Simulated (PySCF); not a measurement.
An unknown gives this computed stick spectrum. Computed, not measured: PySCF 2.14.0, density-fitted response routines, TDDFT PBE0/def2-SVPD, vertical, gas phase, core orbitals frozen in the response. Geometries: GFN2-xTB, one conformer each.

| state | λ (nm) | f |
| --- | --- | --- |
| S1 | 230.4 | 0.0012 |
| S2 | 216.0 | 0.088 |
| S3 | 208.1 | 0.0010 |
| S4 | 197.1 | 0.0010 |
| S5 | 179.7 | 0.038 |
| S6 | 176.7 | 0.019 |
| S7 | 166.1 | 0.0001 |
| S8 | 161.8 | 0.035 |

**Question.** Which candidate is it?
A. `C=CCN=C`
B. `NC(=S)CF`
C. `FC1=NSC=N1`
D. `NC[C@H]1C=N1`

**Answer.** C. Its S1, at 5.38 eV, is the highest among the candidates; the nearest of the others has S1 at 4.93 eV. S1 is HOMO-1→LUMO (100%). Löwdin shares by element: HOMO sulfur 36%, carbon 30%, nitrogen 18% or more (atoms not listed hold the other 17%); LUMO nitrogen 32%, carbon 31% or more, sulfur 24%. At the same level the other candidates give, for their lowest levels:
- `C=CCN=C`: 251 nm (f 0.001); 199 nm (f 0.020); 191 nm (f 0.001); 172 nm (f 0.030); 165 nm (f 0.054); T1 4.08 eV; HOMO -7.35, LUMO -0.43 eV
- `NC(=S)CF`: 351 nm (f 0.000); 241 nm (f 0.135); 212 nm (f 0.128); 200 nm (f 0.002); 185 nm (f 0.083); T1 3.21 eV; HOMO -6.51, LUMO -1.26 eV
- `NC[C@H]1C=N1`: 262 nm (f 0.002); 233 nm (f 0.003); 192 nm (f 0.028); 177 nm (f 0.013); 171 nm (f 0.028); T1 4.08 eV; HOMO -6.84, LUMO -0.80 eV
Triplets come from the Tamm–Dancoff approximation.

Time and hardware: 4 timed runs behind this (TDDFT PBE0/def2-SVPD; inputs of 7 to 12 atoms) needed 6.5 to 18 s of wall time each, on one thread of various AMD EPYC and Arm Neoverse processors (where recorded). Some hosts were shared with other jobs, which can slow a run.
